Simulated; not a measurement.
A nudged elastic band was laid between two geometries of CH4AlCl + H2 (9 atoms, charge 0, multiplicity 1).

All numbers below come from RKS PBE-D4/def2-SVP.

```json
{"movable images": "7", "climbing image": "yes", "spring": "5.0 eV/Å²", "optimiser": "quadratic models (default)", "start path": "through a guess of the saddle point", "force threshold": "0.05 eV/Å", "iteration limit": "60", "end points": "relaxed"}
```

First end point:

```xyz
9
Properties=species:S:1:pos:R:3
Al -0.009 -0.002 0.349
C 0.063 0.279 2.285
H -0.870 -0.034 2.799
H 0.921 -0.239 2.759
H 0.193 1.365 2.486
Cl 1.830 -0.092 -0.730
H -1.327 0.082 -0.544
H -0.381 -2.302 0.244
H -0.268 -2.201 1.003
```

Last end point:

```xyz
9
Properties=species:S:1:pos:R:3
Al -0.071 -0.621 -0.281
C -0.027 -0.186 2.442
H -0.915 0.419 2.693
H 0.567 -0.413 3.347
H 0.634 0.389 1.757
Cl 1.693 0.462 -0.814
H -1.448 0.174 -0.326
H 0.068 -2.205 -0.188
H -0.349 -1.163 2.020
```

**Question.** What changes between the two ends?

**Answer.** Bonds broken: Al1–C2, H8–H9. Bonds formed: Al1–H8, C2–H9. CH4AlCl + H2 becomes AlClH2 + CH4.

**Question.** What energy profile does the band end with?

**Answer.** The run converged. The highest image is number 3 of 0 to 8, 96.4 kJ/mol above the first end and 122.6 kJ/mol above the last; the last end lies 26.3 kJ/mol below the first. A vibrational analysis at the climbing image gives one clearly imaginary mode, 1217i cm⁻¹: a first-order saddle point. The orbitals stay closed-shell, which can raise the energy where a bond breaks towards radicals; this wasn't checked here.

| image | path coordinate (Å) | energy (kJ/mol) | Al1–C2 (Å) | H8–H9 (Å) | Al1–H8 (Å) |
| --- | --- | --- | --- | --- | --- |
| 0 | 0.00 | 0.0 | 1.96 | 0.77 | 2.33 |
| 1 | 0.56 | 3.0 | 1.96 | 0.78 | 2.27 |
| 2 | 1.11 | 33.6 | 1.98 | 0.81 | 2.03 |
| 3 | 1.67 | 96.4 | 2.13 | 1.09 | 1.75 |
| 4 | 2.08 | 39.7 | 2.32 | 1.48 | 1.64 |
| 5 | 2.48 | -9.4 | 2.57 | 1.83 | 1.60 |
| 6 | 2.89 | -23.6 | 2.73 | 2.19 | 1.59 |
| 7 | 3.29 | -25.8 | 2.76 | 2.40 | 1.59 |
| 8 | 3.69 | -26.3 | 2.76 | 2.48 | 1.59 |

**Question.** What is the geometry of the highest image?

**Answer.** 
```xyz
9
Properties=species:S:1:pos:R:3
Al -0.075 -0.319 0.094
C -0.009 -0.081 2.205
H -1.009 -0.012 2.677
H 0.690 -0.594 2.898
H 0.397 0.952 2.101
Cl 1.819 0.110 -0.765
H -1.453 0.162 -0.509
H -0.146 -2.011 0.545
H -0.061 -1.350 1.405
```

**Question.** What are the harmonic wavenumbers there?

**Answer.** 1217i, 78, 149, 374, 421, 515, 558, 630, 652, 713, 1018, 1171, 1198, 1374, 1404, 1659, 1939, 1963, 2954, 3046, 3094 cm⁻¹.

The band took 12 iterations and of the order of 3 core-minutes.

Run time: 3.3 min on 1 thread of Arm Neoverse V1 (shared host), peak memory 0.14 GiB.
